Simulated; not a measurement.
System: SiH₂, charge 0, singlet. The singlet is the ground state of silylene; the triplet lies higher. SiH2 (SMILES [SiH2]).
wB97X-D3(BJ)/def2-SVP geometry:
```
Si
H 1 1.5279
H 1 1.5279 2 91.92
```

Hartree-Fock and MP2 correlation energies in hartree. Radicals and triplets start from unrestricted determinants; spin-orbit coupling is neglected. Cores are frozen in correlated methods. No relativity. The restricted determinant of H2Si ([SiH2], singlet) is unstable towards broken spin symmetry in at least one set run.

```json
[
 {"basis": "cc-pV(T+d)Z", "X": "3", "E(HF)": "-290.03167", "E(corr, MP2)": "-0.10928"},
 {"basis": "cc-pV(Q+d)Z", "X": "4", "E(HF)": "-290.03451", "E(corr, MP2)": "-0.11679"},
 {"basis": "cc-pV(5+d)Z", "X": "5", "E(HF)": "-290.03508", "E(corr, MP2)": "withheld"}
]
```

Problem. Fit E(corr) = E∞ + A/X³ to X = 3 and 4, predict X = 5, and compare with the run.

Solution. A = (-0.10928 - (-0.11679))/(1/27 - 1/64) = 0.3507; E∞ = -0.11679 - A/64 = -0.12227; at X = 5, E∞ + A/125 = -0.11946. The run gave -0.11989, 0.43 mEh below the prediction. The same form on X = 4 and 5 gives E∞ = -0.12314, 0.87 mEh below the first estimate.
